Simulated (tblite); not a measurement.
**doublet [AlSiNH8]+: levels of theory compared**

Aim: a comparison of 3 runs (GFN1-xTB, GFN2-xTB, IPEA1-xTB) of doublet [AlSiNH8]+. Input form: an ASE script.

The results are computed with tblite 0.8.0.

18 further runs of the same task are left out: 18 set aside as unsound or not needed.

### 1 The molecule

[AlSiNH8]+ has 11 atoms, charge +1, and is taken as a doublet. As SMILES of the parent species, `[AlH3-][NH2+][SiH3]`. The shape is that of a PBE0-D4/def2-TZVP optimisation. That shape belongs to the parent species and isn't relaxed for this state.

Bond lengths: Al1–N2 2.069 Å, N2–Si3 1.792 Å, Al1–H4 1.609 Å, Al1–H5 1.602 Å, Al1–H6 1.601 Å, N2–H7 1.016 Å, N2–H8 1.016 Å, Si3–H9 1.487 Å, Si3–H10 1.476 Å, Si3–H11 1.475 Å. Some angles: Al1–N2–Si3 109.4°, Al1–N2–H7 107.3°, Al1–N2–H8 107.7°, Si3–N2–H7 112.7°, Si3–N2–H8 112.4°, N2–Al1–H4 97.1°, N2–Al1–H5 100.0°, N2–Al1–H6 101.1°, N2–Si3–H9 108.4°, N2–Si3–H10 107.2°.

### 2 Energy and forces at GFN1-xTB (run 1)

run.py reads:

```python
import json
import numpy as np
from ase import Atoms
from tblite.ase import TBLite
from ase.units import kcal, mol as mol_
from ase.units import Debye

mol = Atoms(
    symbols=["Al", "N", "Si", "H", "H", "H", "H", "H", "H", "H", "H"],
    positions=[
        [-0.900100, 1.211100, -0.740800],
        [-0.028300, 0.143500, 0.802700],
        [0.876200, -1.248700, 0.128600],
        [-0.721100, 0.091900, -1.882400],
        [0.093800, 2.465300, -0.806700],
        [-2.377200, 1.435300, -0.165100],
        [0.566700, 0.786500, 1.316700],
        [-0.768500, -0.144800, 1.435900],
        [1.651500, -1.882900, 1.228300],
        [1.794800, -0.716800, -0.896700],
        [-0.122500, -2.197400, -0.400100],
    ],
)
start = mol.get_positions()

mol.calc = TBLite(
    method="GFN1-xTB",
    charge=1,
    multiplicity=2,
    accuracy=0.1,
    verbosity=0,
)
print(f"Potential energy: {mol.get_potential_energy() / (kcal / mol_):.6f} kcal/mol")
print(f"Dipole: {np.linalg.norm(mol.get_dipole_moment()) / Debye:.4f} D")
print("Charges:", np.round(mol.get_charges(), 4))
print("Forces (eV/angstrom):")
for a, F in zip(mol, mol.get_forces()):
    print(f"{a.symbol:<2} {F[0]:11.6f} {F[1]:11.6f} {F[2]:11.6f}")
json.dump(dict(energy=mol.get_potential_energy(), forces=mol.get_forces().tolist(), dipole=mol.get_dipole_moment().tolist(), charges=mol.get_charges().tolist(),
               symbols=mol.get_chemical_symbols(), start=start.tolist(), final=mol.positions.tolist()), open("results.json", "w"))
```

On the command line:

```bash
$ python run.py
```

Standard output:

```text
Potential energy: -6387.850605 kcal/mol
Dipole: 2.3159 D
Charges: [ 0.478  -0.4463  0.4701 -0.0038 -0.0148 -0.001   0.2599  0.2599  0.0224
 -0.0128 -0.0116]
Forces (eV/angstrom):
Al    0.180617   -0.027192    0.134561
N    -0.011349    0.051478   -0.074542
Si    0.208201   -0.343437   -0.151441
H    -0.181536    0.457668    0.100058
H    -0.321774   -0.447286   -0.143127
H     0.425533   -0.167088   -0.302474
H    -0.043486    0.072750    0.252804
H    -0.017925    0.080422    0.247489
H    -0.230221    0.200217   -0.261303
H    -0.131599   -0.031140    0.124482
H     0.123538    0.153608    0.073493
```

It took 0.53 s on 1 thread of Intel Xeon at 2.50GHz (Skylake/Cascade Lake), shared host.

### 3 Energy and forces at GFN2-xTB (run 2)

job.py reads:

```python
"""GFN2-xTB energy and gradient with ASE"""
import json
import numpy as np
from ase import Atoms
from tblite.ase import TBLite
from ase.units import kcal, mol as mol_
from ase.units import Debye

atoms = Atoms(
    symbols=["Al", "N", "Si", "H", "H", "H", "H", "H", "H", "H", "H"],
    positions=[
        [-0.900100, 1.211100, -0.740800],
        [-0.028300, 0.143500, 0.802700],
        [0.876200, -1.248700, 0.128600],
        [-0.721100, 0.091900, -1.882400],
        [0.093800, 2.465300, -0.806700],
        [-2.377200, 1.435300, -0.165100],
        [0.566700, 0.786500, 1.316700],
        [-0.768500, -0.144800, 1.435900],
        [1.651500, -1.882900, 1.228300],
        [1.794800, -0.716800, -0.896700],
        [-0.122500, -2.197400, -0.400100],
    ],
)
start = atoms.get_positions()

atoms.calc = TBLite(
    method="GFN2-xTB",
    charge=1,
    multiplicity=2,
    accuracy=0.1,
    verbosity=0,
)
print(f"Energy: {atoms.get_potential_energy() / (kcal / mol_):.6f} kcal/mol")
print(f"Dipole: {np.linalg.norm(atoms.get_dipole_moment()) / Debye:.4f} D")
for a, q in zip(atoms, atoms.get_charges()):
    print(f"{a.symbol}{a.index + 1} {q:+.4f}")
print("Forces (eV/angstrom):")
for a, F in zip(atoms, atoms.get_forces()):
    print(f"{a.symbol:<2} {F[0]:11.6f} {F[1]:11.6f} {F[2]:11.6f}")
json.dump(dict(energy=atoms.get_potential_energy(), forces=atoms.get_forces().tolist(), dipole=atoms.get_dipole_moment().tolist(), charges=atoms.get_charges().tolist(),
               symbols=atoms.get_chemical_symbols(), start=start.tolist(), final=atoms.positions.tolist()), open("results.json", "w"))
```

On the command line:

```bash
$ python job.py
```

Standard output:

```text
Energy: -5868.859776 kcal/mol
Dipole: 0.9829 D
Al1 +0.4000
N2 -0.3808
Si3 +0.5275
H4 +0.0087
H5 +0.0099
H6 +0.0147
H7 +0.2107
H8 +0.2111
H9 +0.0021
H10 -0.0025
H11 -0.0014
Forces (eV/angstrom):
Al    0.411678   -0.539027    0.589281
N    -0.569341    0.721455   -0.634876
Si    0.793895   -1.068031   -0.097875
H    -0.135187    0.211609   -0.099226
H    -0.208680   -0.010857   -0.097856
H     0.080552    0.121118   -0.171923
H     0.108298   -0.003908    0.229253
H     0.003227   -0.080134    0.241181
H    -0.270626    0.267743   -0.164805
H    -0.206943    0.119742    0.121445
H    -0.006873    0.260290    0.085402
```

It took 0.43 s on 1 thread of Intel Xeon at 2.50GHz (Skylake/Cascade Lake), shared host.

### 4 Energy and gradient at IPEA1-xTB (run 3)

start.xyz reads:

```xyz
11

Al    -0.900100     1.211100    -0.740800
N     -0.028300     0.143500     0.802700
Si     0.876200    -1.248700     0.128600
H     -0.721100     0.091900    -1.882400
H      0.093800     2.465300    -0.806700
H     -2.377200     1.435300    -0.165100
H      0.566700     0.786500     1.316700
H     -0.768500    -0.144800     1.435900
H      1.651500    -1.882900     1.228300
H      1.794800    -0.716800    -0.896700
H     -0.122500    -2.197400    -0.400100
```

script.py reads:

```python
"""IPEA1-xTB energy and gradient with ASE"""
import json
import numpy as np
from ase.io import read
from tblite.ase import TBLite
from ase.units import Debye

molecule = read("start.xyz")
start = molecule.get_positions()

molecule.calc = TBLite(
    method="IPEA1-xTB",
    charge=1,
    multiplicity=2,
    accuracy=0.1,
    spin_polarization=1.0,
)
print(f"Energy: {molecule.get_potential_energy():.6f} eV")
print(f"Dipole: {np.linalg.norm(molecule.get_dipole_moment()) / Debye:.4f} D")
print("Charges:", np.round(molecule.get_charges(), 4))
print("Forces (eV/angstrom):")
for a, F in zip(molecule, molecule.get_forces()):
    print(f"{a.symbol:<2} {F[0]:11.6f} {F[1]:11.6f} {F[2]:11.6f}")
json.dump(dict(energy=molecule.get_potential_energy(), forces=molecule.get_forces().tolist(), dipole=molecule.get_dipole_moment().tolist(), charges=molecule.get_charges().tolist(),
               symbols=molecule.get_chemical_symbols(), start=start.tolist(), final=molecule.positions.tolist()), open("results.json", "w"))
```

On the command line:

```bash
$ python script.py
```

Standard output:

```text
------------------------------------------------------------
  cycle        total energy    energy error   density error
------------------------------------------------------------
      1     -10.74832745755  -1.0854192E+01   3.2225993E-01
      2     -10.87605620949  -1.2772875E-01   1.6890668E-01
      3     -10.97439257695  -9.8336367E-02   1.4925629E-01
      4     -11.03171788107  -5.7325304E-02   8.9881265E-02
      5     -11.04944410367  -1.7726223E-02   5.5884098E-02
      6     -11.05667647627  -7.2323726E-03   2.6386098E-02
      7     -11.05671576897  -3.9292697E-05   2.4926877E-02
      8     -11.05787867749  -1.1629085E-03   1.3620126E-02
      9     -11.05827883883  -4.0016134E-04   6.0332714E-03
     10     -11.05831940346  -4.0564628E-05   4.7035653E-03
     11     -11.05834691370  -2.7510241E-05   2.6786050E-03
     12     -11.05836241888  -1.5505180E-05   5.7724311E-04
     13     -11.05836146707   9.5180965E-07   8.4962412E-04
     14     -11.05836261311  -1.1460335E-06   2.6732479E-04
     15     -11.05836289902  -2.8591721E-07   7.2346146E-05
     16     -11.05836291112  -1.2095757E-08   3.9523073E-05
     17     -11.05836291543  -4.3048924E-09   1.1996619E-05
     18     -11.05836291574  -3.1189629E-10   5.8094234E-06
     19     -11.05836291579  -4.8013149E-11   3.7176207E-06
     20     -11.05836291581  -2.9505287E-11   1.0546225E-06
------------------------------------------------------------

 total:                                   0.054 sec
Energy: -300.913382 eV
Dipole: 2.3011 D
Charges: [ 0.3787 -0.2821  0.3502  0.0578  0.0071  0.0213  0.2264  0.2266  0.0136
 -0.0009  0.0014]
Forces (eV/angstrom):
Al    0.273246    0.042776    0.497651
N    -0.090637   -0.004007   -0.968756
Si    0.557298   -0.755783   -0.125840
H    -0.266430    0.801175    0.394457
H    -0.657187   -0.861232   -0.248032
H     0.840563   -0.252485   -0.621165
H     0.164426    0.339903    0.534677
H    -0.299362    0.002289    0.577208
H    -0.512203    0.402979   -0.738794
H    -0.478192   -0.223425    0.467530
H     0.468478    0.507810    0.231065
```

It took 1.9 s on 1 thread of Intel Xeon at 2.50GHz (Skylake/Cascade Lake), shared host.

### 5 Overview of the runs

| run | level | spin polarization | energy (Eh) | largest force (eV/Å) | wall time |
| --- | --- | --- | --- | --- | --- |
| 1 | GFN1-xTB | – | -10.179688 | 0.569 | 0.53 s |
| 2 | GFN2-xTB | – | -9.352623 | 1.334 | 0.43 s |
| 3 | IPEA1-xTB | 1 | -11.058363 | 1.111 | 1.9 s |

### 6 Results

```
                       quantity         value
            run 3: total energy  -11.05836 Eh
run 3: largest force on an atom    1.111 eV/Å
```

In words: Force-field and semi-empirical energies have zeros of their own, so their totals don't compare. All runs together took 2.9 s, the longest 1.9 s.
